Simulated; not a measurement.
Stretching the N1–H2 bond in NH2 (SMILES [NH2]) (multiplicity 2 held, fragments rigid). Energies count from the point at 1.028 Å.
Geometry at that point (charge 0, multiplicity 2):
| atom | x (Å) | y (Å) | z (Å) |
|---|---|---|---|
| N | -0.0006 | 0.1419 | 0.0000 |
| H | -0.8040 | -0.5001 | 0.0000 |
| H | 0.8084 | -0.4930 | 0.0000 |

R- and RO- levels are restricted; in cc, def2 and unpolarised 6-31G sets they are followed outwards from rest. U- levels take the lowest unrestricted solution at each point, which mixes spins at long bonds. Full CI gives the lowest state of the spin. Levels need not reach the same state.

Cores are frozen in the correlated methods.

The values were computed with an electronic-structure code. Each number belongs to the level named beside it.

The comparison value is 3.864 eV (FCI/cc-pVDZ). Full CI is exact for the correlated electrons in its own basis alone.

Question: Order these levels by the size of their error in the energy at R = 3.291 Å, against full CI in the same basis, smallest first: U-HF/cc-pVDZ, RO-SCS-MP2/cc-pVDZ, RO-HF/cc-pVDZ, RO-MP2/cc-pVDZ, U-MP2/cc-pVDZ. Give each level's value less the comparison value.

Answer: U-MP2/cc-pVDZ (-0.029 eV), U-HF/cc-pVDZ (-1.116 eV), RO-SCS-MP2/cc-pVDZ (1.306 eV), RO-MP2/cc-pVDZ (1.857 eV), RO-HF/cc-pVDZ (4.781 eV)

Doubts at one or more of the structures used: a spin-contaminated determinant (U-HF/cc-pVDZ, U-MP2/cc-pVDZ); a restricted determinant that unrestricted orbitals would lower (RO-SCS-MP2/cc-pVDZ, RO-HF/cc-pVDZ, RO-MP2/cc-pVDZ).
